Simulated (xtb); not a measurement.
xtb input:

```bash
xtb mol.xyz --gfn 1 --sp --chrg 1 --uhf 1
```
mol.xyz:
```
2

N     -0.00000000    -0.00000000    -0.55206952
N      0.00000000     0.00000000     0.55206952
```

Q: Which total energy does the run end on?

A: -5.60764 Eh (GFN1-xTB).
